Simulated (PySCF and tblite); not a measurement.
C4H9NO, numbered as in [CH3:1][CH:2]([CH3:3])[C:4]([NH2:5])=[O:6]. The ensemble was built from 90 distance-geometry starts (ETKDG and KDG, MMFF94s, GFN2-xTB) and rests on PBE0-D3(BJ)/def2-SVP geometries. Free energies are B3LYP-D3(BJ)/def2-TZVP (IEF-PCM, chloroform) single points with GFN2-xTB rigid-rotor and vibrational terms (modes under about 100 cm⁻¹ blended into free rotors). Symmetry numbers and mirror images are counted. Conformers within 3 kcal/mol (GFN2-xTB free energy) were kept, 8 at most. GIAO shieldings: WP04/pcSseg-1 (IEF-PCM, chloroform). Shifts are against TMS (¹H), TMS (¹³C), NH3 (¹⁵N) at the same level. Codes: tblite and PySCF.

Torsions listed: C1–C2–C4–O6, O6–C4–N5–H5. Of a mirror pair one member is shown.

```tsv
conformer	shape	point group	mirror pair	ΔE(DFT)	Δ(G−E) at 400 K	δ C2 (ppm)
1	44°, -179°	C1	yes	0.00	0.00	40.9
2	-99°, -177°	C1	yes	0.76	0.12	44.0
```

Energies in kcal/mol; the thermal term leaves out symmetry numbers and mirror images.

Q: Work out the weights at 400 K and the ¹³C shift of C2 under fast exchange.

A: RT = 0.795 kcal/mol. Each conformer gets RT ln(σ/g), with σ the rotational symmetry number and g = 2 for a mirror pair: 1: σ = 1, g = 2, G = 0.00 + 0.00 − 0.55 = -0.55, 0.00 above the lowest, exp(−ΔG/RT) = 1.000; 2: σ = 1, g = 2, G = 0.76 + 0.12 − 0.55 = 0.34, 0.89 above the lowest, exp(−ΔG/RT) = 0.327. The sum is 1.327, so the weights are 75.3, 24.7 %. The averaged shift is 41.7 ppm. At 298.15 K it is 41.5 ppm. At 298.15 K the leading conformer alone gives 40.9 ppm and bare DFT energies give 41.6 ppm.

Rotation about the C–N or B–N bond may be slow on the NMR time scale, and the averages treat it as fast.


¹⁵N shifts are against a computed isolated NH3 molecule, about 20 ppm from the liquid.

Cost: the calculation behind this (15 atoms in its input) took 77 s of wall time on one thread of Arm Neoverse V2. The host was shared, so the time is rough.
